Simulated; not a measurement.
Input:

Input:
```yaml
crystal:
  periodic: [false, false, false]
  atoms:
    - {symbol: C, position_ang: [-0.05597168, 1.17374823, -0.34374154]}
    - {symbol: O, position_ang: [-0.24944197, 0.11586462, 0.47547716]}
    - {symbol: C, position_ang: [0.18257024, -1.13520039, -0.03911133]}
    - {symbol: H, position_ang: [0.70352290, 1.10180967, -1.11412819]}
    - {symbol: H, position_ang: [-0.33963666, 2.12104925, 0.08788748]}
    - {symbol: H, position_ang: [0.00612759, -1.87648924, 0.73690867]}
    - {symbol: H, position_ang: [-0.38403480, -1.39909118, -0.93654013]}
    - {symbol: H, position_ang: [1.24996536, -1.10548243, -0.28082782]}
basis:
  gaussian:
    orbitals: def2-TZVP
hamiltonian:
  xc: {name: PBE0}
magnetization: {spin_polarized: true, initial_magnetization: 1}
```

Q: Predict the final energy.

A: -154.24423 Eh (PBE0/def2-TZVP). The basis has 123 functions.

It need not be the lowest isomer of its formula.
